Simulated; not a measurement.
C4H8, SMILES `C=CCC` (C–C–C–C torsion 120°) (charge 0, multiplicity 1).

Cartesian coordinates (Å):
```xyz
12

C      1.9154    -0.5514    -0.0064
C      0.7602    -0.2086    -0.5583
C     -0.5854    -0.4467     0.0412
C     -1.3607     0.8469     0.2637
H      1.9539    -1.0580     0.9534
H      2.8623    -0.3428    -0.4908
H      0.7670     0.3024    -1.5207
H     -1.1641    -1.0975    -0.6258
H     -0.4732    -0.9870     0.9860
H     -2.3531     0.6465     0.6736
H     -1.4910     1.3933    -0.6742
H     -0.8313     1.5030     0.9583
```
Charge 0, multiplicity 1.

Frozen-core energies in 6-31g from the program at a geometry from PBE0-D3(BJ)/def2-TZVP; the HF reference has <S^2> = 0.00 (restricted, and unstable towards unrestricted orbitals) and the T1 diagnostic is 0.008.

```
level  energy (Ha)
-----  -----------
HF      -156.04586
MP2     -156.40629
CCSD    -156.45603
```

Estimate the energies of CCSD(T), CCSDT and CCSDT(Q), and give each level's difference from CCSDT(Q).


```csv
level,energy (Ha),difference from CCSDT(Q) (mHa)
MP2,-156.40629,61.36
CCSD,-156.45603,11.62
CCSD(T),-156.46633,1.32
CCSDT,-156.46697,0.68
CCSDT(Q),-156.46765,0.00
```
